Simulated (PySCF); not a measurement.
A molecule has these computed properties:

- highest occupied level (M06-2X/def2-TZVPD, PySCF; gas phase, geometry ωB97X-D3(BJ)/def2-TZVP) = -8.02 eV
- dipole moment (M06-2X/def2-TZVPD, PySCF; gas phase, geometry ωB97X-D3(BJ)/def2-TZVP) = 1.55 D
- highest occupied level (PBE/def2-TZVPD, PySCF; gas phase, geometry B3LYP-D3(BJ)/def2-TZVP) = -5.60 eV
- orbital gap (PBE/def2-TZVPD, PySCF; gas phase, geometry B3LYP-D3(BJ)/def2-TZVP) = 4.82 eV
- dipole moment (PBE/def2-TZVPD, PySCF; gas phase, geometry B3LYP-D3(BJ)/def2-TZVP) = 1.54 D
- mean static polarisability (PBE/def2-TZVPD, PySCF; gas phase, geometry B3LYP-D3(BJ)/def2-TZVP) = 38.1 bohr³
- orbital gap (M06-2X/def2-TZVPD, PySCF; gas phase, geometry ωB97X-D3(BJ)/def2-TZVP) = 8.37 eV
- mean static polarisability (M06-2X/def2-TZVPD, PySCF; gas phase, geometry ωB97X-D3(BJ)/def2-TZVP) = 36.4 bohr³

To which candidate do these values belong?
A. SSi (SMILES [Si]=S)
B. CH4S (SMILES CS)
C. F2S (SMILES FSF)
D. C2H5+, the ethyl cation (SMILES [CH2+]C)

B, CH4S (SMILES CS). The others differ: SSi (SMILES [Si]=S) has mean static polarisability 51.1 bohr³ (PBE/def2-TZVPD, PySCF; gas phase, geometry PBE-D3(BJ)/def2-TZVPD) and orbital gap 3.77 eV (PBE/def2-TZVPD, PySCF; gas phase, geometry PBE-D3(BJ)/def2-TZVPD); C2H5+ (SMILES [CH2+]C; charge +1, in the open form without a bridging hydrogen) has highest occupied level -19.17 eV (M06-2X/def2-TZVPD, PySCF; gas phase, geometry PBE0-D3(BJ)/def2-TZVP) and mean static polarisability 21.6 bohr³ (M06-2X/def2-TZVPD, PySCF; gas phase, geometry PBE0-D3(BJ)/def2-TZVP); F2S (SMILES FSF) has dipole moment 0.86 D (PBE/def2-TZVPD, PySCF; gas phase, geometry r2SCAN-D4/def2-TZVP) and orbital gap 2.83 eV (PBE/def2-TZVPD, PySCF; gas phase, geometry r2SCAN-D4/def2-TZVP).
